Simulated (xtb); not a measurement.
CH$_{5}$S, charge +1, triplet, at a GFN2-xTB geometry of the parent state (a higher spin typed on purpose: for a closed-shell molecule this is an excited state); GFN2-xTB in xtb 6.7.1.

Here is a job for xtb.
```
$ xtb mol.xyz --gfn 2 --chrg 1 --uhf 2 --json

# file mol.xyz
7

C     -0.03747748     1.18530286    -0.11525700
S     -0.02095352    -0.61772925     0.15157957
H      1.25160297    -0.85395482    -0.24996242
H     -1.06827047     1.52354437    -0.03438541
H      0.54627907     1.64404919     0.67989192
H      0.37245221     1.44603148    -1.08584758
H     -0.54194256    -0.98781933    -1.04342765
```

Q: Predict the main parts of the log of this xtb run.

A: 
```
   ID    Z sym.   atoms
    1    6 C      1
    2   16 S      2
    3    1 H      3-7

           -------------------------------------------------
          |                Calculation Setup                |
           -------------------------------------------------

           -------------------------------------------------
          |                 G F N 2 - x T B                 |
           -------------------------------------------------

          ...................................................
          :                      SETUP                      :
          :.................................................:
          :  # basis functions                  19          :
          :  # atomic orbitals                  18          :
          :  # shells                           10          :
          :  # electrons                        14          :
          :  max. iterations                   250          :
          :  Hamiltonian                  GFN2-xTB          :
          :  restarted?                      false          :
          :  GBSA solvation                  false          :
          :  PC potential                    false          :
          :  electronic temp.          300.0000000     K    :
          :  accuracy                    1.0000000          :
          :  -> integral cutoff          0.2500000E+02      :
          :  -> integral neglect         0.1000000E-07      :
          :  -> SCF convergence          0.1000000E-05 Eh   :
          :  -> wf. convergence          0.1000000E-03 e    :
          :  Broyden damping             0.4000000          :
          :  net charge                          1          :
          :  unpaired electrons                  2          :
          ...................................................

 iter      E             dE          RMSdq      gap      omega  full diag
   1     -7.2558416 -0.725584E+01  0.543E+00    0.51       0.0  T
   2     -7.2582284 -0.238677E-02  0.256E+00    0.04       1.0  T
   3     -7.2660466 -0.781824E-02  0.269E+00    0.39       1.0  T
   4     -7.2771460 -0.110994E-01  0.114E+00    0.16       1.0  T
   5     -7.2775237 -0.377704E-03  0.100E+00    0.17       1.0  T
   6     -7.2779078 -0.384068E-03  0.569E-01    0.12       1.0  T
   7     -7.2780347 -0.126920E-03  0.256E-01    0.13       1.0  T
   8     -7.2780686 -0.339291E-04  0.107E-01    0.15       1.0  T
   9     -7.2780703 -0.171670E-05  0.299E-02    0.15       1.3  T
[...]
         :: total energy              -7.203447912986 Eh    ::
[...]
             Fermi-level           -0.5672466 Eh          -15.4356 eV

     #   Z          covCN         q      C6AA      α(0)
     1   6 C        3.743    -0.151    23.499     6.915
     2  16 S        2.811     0.130   135.849    19.617
     3   1 H        0.921     0.242     0.908     1.490
     4   1 H        0.925     0.158     1.340     1.810
     5   1 H        0.925     0.158     1.340     1.810
     6   1 H        0.925     0.221     1.000     1.564
     7   1 H        0.921     0.242     0.908     1.490

 Mol. C6AA /au·bohr⁶  :        469.948513
 Mol. C8AA /au·bohr⁸  :      15760.717395
 Mol. α(0) /au        :         34.696493

Wiberg/Mayer (AO) data.
largest (>0.10) Wiberg bond orders for each atom

 ---------------------------------------------------------------------------
     #   Z sym  total        # sym  WBO       # sym  WBO       # sym  WBO
 ---------------------------------------------------------------------------
     1   6 C    3.689 --     2 S    0.980     5 H    0.913     4 H    0.913
                             6 H    0.758
     2  16 S    2.745 --     1 C    0.980     7 H    0.807     3 H    0.807
                             6 H    0.110
     3   1 H    0.899 --     2 S    0.807
     4   1 H    0.946 --     1 C    0.913
     5   1 H    0.946 --     1 C    0.913
     6   1 H    0.903 --     1 C    0.758     2 S    0.110
     7   1 H    0.899 --     2 S    0.807
 ---------------------------------------------------------------------------

Topologies differ in total number of bonds
Writing topology from bond orders to xtbtopo.mol

molecular dipole:
                 x           y           z       tot (Debye)
 q only:        0.330       0.214      -0.782
   full:        0.355       0.685      -0.919       3.050
molecular quadrupole (traceless):
                xx          xy          yy          xz          yz          zz
 q only:       -1.252      -0.628       3.014       0.190       0.707      -1.762
  q+dip:       -0.651      -0.703       1.568       0.006       1.206      -0.917
   full:       -0.640      -0.565       1.432      -0.024       0.920      -0.793

           -------------------------------------------------
          | TOTAL ENERGY               -7.203447912986 Eh   |
          | GRADIENT NORM               0.098272620170 Eh/α |
          | HOMO-LUMO GAP               0.149622014583 eV   |
           -------------------------------------------------

normal termination of xtb
```
